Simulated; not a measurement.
Ideal-gas functions of ClHMg, SMILES `[MgH][Cl]` at 600 K and 1 bar, from a frequency run at PBE0-D4/def2-TZVP.

Molar mass 60.77 g/mol, point group C∞v (symmetry number 1), electronic degeneracy 1, moments of inertia 77.794 u Å². Harmonic wavenumbers (cm⁻¹, unscaled): 310, 310, 477, 1671.

Use S(trans) = R[1.5 ln M + 2.5 ln T − 1.1517]; rotational temperatures θ = 24.2544 K / I; S(rot) = R[ln(T/σθ) + 1]; for each mode x = 1.438777 ν̃/T, S = R[x/(eˣ − 1) − ln(1 − e⁻ˣ)] and H = RT x/(eˣ − 1); 1 cm⁻¹ = 0.0119627 kJ/mol; R = 8.31446 J/(mol·K).

**Question.** By hand: the entropy, in J/(mol·K).

**Answer.** Translation 174.6. Rotation: θ = 0.3118 K, giving 71.2. Vibration, mode by mode: 10.97, 10.97, 7.64, 0.77, in all 30.3. Electronic 0.0. Sum 276.1 J/(mol·K).

**Question.** By hand: H − E and G − E in kJ/mol, counted from the electronic energy.

**Answer.** Zero-point energy ½ × 2768 × 0.0119627 = 16.6; thermal vibration 9.8; translation, rotation and pV give 3.5 RT = 17.5. H − E = 43.9 kJ/mol, and G − E = 43.9 − 600 × 276.1/1000 = -121.8 kJ/mol.

Vibration gives 11 % of the entropy.

Wall times of runs on this molecule (3 atoms): PBE0-D4/def2-TZVP relaxation, 1.7 s; PBE0-D4/def2-TZVP vibrational analysis, 3.8 s. They ran on 2 threads (processor not recorded). The program was a development build.
